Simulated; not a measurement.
## Molecular dynamics of C₂H₇B

Input:

```yaml
crystal:
  periodic: [false, false, false]
  atoms:
    - { symbol: B, position_ang: [-0.490587, -0.21335, 0.742162] }
    - { symbol: H, position_ang: [0.723009, -0.047114, 1.146539] }
    - { symbol: C, position_ang: [1.612923, 0.140004, 0.013267] }
    - { symbol: H, position_ang: [1.725081, -0.789314, -0.57393] }
    - { symbol: H, position_ang: [1.403998, 1.02118, -0.618798] }
    - { symbol: H, position_ang: [2.481605, 0.309876, 0.676977] }
    - { symbol: C, position_ang: [-1.158441, -0.159155, -0.661731] }
    - { symbol: H, position_ang: [-2.205607, -0.521164, -0.634664] }
    - { symbol: H, position_ang: [-1.201643, 0.926175, -0.928526] }
    - { symbol: H, position_ang: [-0.613937, -0.667236, -1.487094] }
basis:
  gaussian: { orbitals: def2-SVP }
hamiltonian:
  xc: blyp
  dispersion: d4
md:
  timestep: 0.5
  n_steps: 200
  ensemble: nve
  temperature: 300.0
  initial_velocities: maxwell_boltzmann
  seed: 6756
```

Command:

```bash
$ dft run input.yaml --threads 1 --pin off --max-ram 2048MiB --backend cpu --events-out ev --progress --plain --runs-dir out
```

It starts at the highest image of a converged band. Of that band: Neighbouring images differ by up to 1.9 eV, so the band resolves the path poorly. A vibrational analysis at the climbing image gives one clearly imaginary mode, 923i cm⁻¹: a first-order saddle point.

Output, in part (step lines, the closing report, with atoms numbered from 0):

```
md step     0: t =     0.00 fs  T =   300.0 K  F+E_penalty+E_count = -2856.59624269 eV  E_kin = 0.310224 eV  conserved = -2856.28601870 eV  (29 SCF iters)
[... lines left out ...]
Total energy: -2857.04543558 eV, -104.9944831825 hartree
Atom 0 at    -2.156218    -0.706670     0.878355 Å, force     0.505344     0.233965    -0.856754 eV/Å
Atom 1 at     2.605094     0.772188     0.817384 Å, force     0.402232    -0.453924    -1.273736 eV/Å
Atom 2 at     3.061061     0.463232    -0.197562 Å, force    -0.804282    -0.809713     1.150205 eV/Å
Atom 3 at     3.472333    -0.572682    -0.148486 Å, force    -0.352885     0.067372     0.233130 eV/Å
Atom 4 at     2.328049     0.491926    -1.033030 Å, force     0.077376     0.237152     0.238629 eV/Å
Atom 5 at     3.928727     1.068302    -0.389964 Å, force     0.659778     0.958141    -0.348906 eV/Å
Atom 6 at    -1.575730    -0.167837    -0.504454 Å, force    -0.427295    -0.502791     1.142867 eV/Å
Atom 7 at    -2.467051     0.287281    -0.967875 Å, force    -0.339260     0.167116    -0.389333 eV/Å
Atom 8 at    -0.849275     0.640267    -0.333293 Å, force     0.316335     0.316783     0.153811 eV/Å
Atom 9 at    -1.126068    -0.912429    -1.186684 Å, force    -0.037343    -0.214102    -0.049912 eV/Å
Dipole moment:     0.240086     0.186945    -0.495975 e Å
```

The steps, from the saved trajectory:

| time (fs) | T (K) | potential energy less start (eV) | conserved less start (meV/atom) |
| --- | --- | --- | --- |
| 0 | 300 | 0.000 | 0.00 |
| 3 | 205 | 0.099 | 0.12 |
| 6 | 175 | 0.130 | 0.04 |
| 9 | 107 | 0.201 | 0.12 |
| 12 | 160 | 0.146 | 0.06 |
| 15 | 183 | 0.122 | 0.08 |
| 18 | 223 | 0.080 | 0.08 |
| 21 | 304 | -0.004 | 0.06 |
| 24 | 401 | -0.104 | 0.08 |
| 27 | 479 | -0.184 | 0.06 |
| 30 | 536 | -0.243 | 0.06 |
| 33 | 566 | -0.275 | 0.05 |
| 36 | 612 | -0.322 | 0.08 |
| 39 | 672 | -0.384 | 0.06 |
| 42 | 713 | -0.427 | 0.03 |
| 45 | 695 | -0.407 | 0.09 |
| 48 | 751 | -0.466 | 0.02 |
| 51 | 763 | -0.478 | 0.10 |
| 54 | 812 | -0.530 | 0.03 |
| 57 | 765 | -0.480 | 0.10 |
| 60 | 789 | -0.506 | 0.02 |
| 63 | 781 | -0.497 | 0.05 |
| 66 | 776 | -0.491 | 0.07 |
| 69 | 783 | -0.499 | 0.06 |
| 72 | 774 | -0.489 | 0.08 |
| 75 | 802 | -0.519 | 0.01 |
| 78 | 774 | -0.489 | 0.08 |
| 81 | 811 | -0.528 | 0.03 |
| 84 | 787 | -0.503 | 0.09 |
| 87 | 798 | -0.514 | 0.05 |
| 90 | 784 | -0.500 | 0.06 |
| 93 | 792 | -0.508 | 0.04 |
| 96 | 783 | -0.499 | 0.04 |
| 99 | 739 | -0.453 | 0.09 |

All steps were run. The conserved energy stayed within 0.14 meV per atom of its start (net change 0.078 meV per atom), so the integration is sound. The kinetic energy rose, since the run started high on the potential surface and went downhill. It ends in pieces (CH3B + CH4), so much of that is their flight and rotation, not heat. A run of 0.1 ps of so small a system gives no equilibrium averages. The orbitals stay closed-shell, which can raise the energy where a bond breaks towards radicals; this wasn't checked here.

Between its relaxed ends the band would form H2–C3 and break B1–H2, B1–C3. These pairs go: H2–C3 1.45 → 1.15 Å, B1–H2 1.29 → 4.99 Å, B1–C3 2.25 → 5.45 Å. In the last frame they stand as after the step (other bonds may differ from the relaxed reactants and products). It ends as CH3B + CH4. Pairs count as bonded within 1.25 times the sum of covalent radii (0.12 Å more for H–H).

Last frame:

```xyz
10
Properties=species:S:1:pos:R:3
B -2.156 -0.707 0.878
H 2.605 0.772 0.817
C 3.061 0.463 -0.198
H 3.472 -0.573 -0.148
H 2.328 0.492 -1.033
H 3.929 1.068 -0.390
C -1.576 -0.168 -0.504
H -2.467 0.287 -0.968
H -0.849 0.640 -0.333
H -1.126 -0.912 -1.187
```

The run took 9 min on 1 thread of Arm Neoverse N1, with other jobs on the host, peak memory 0.15 GiB.
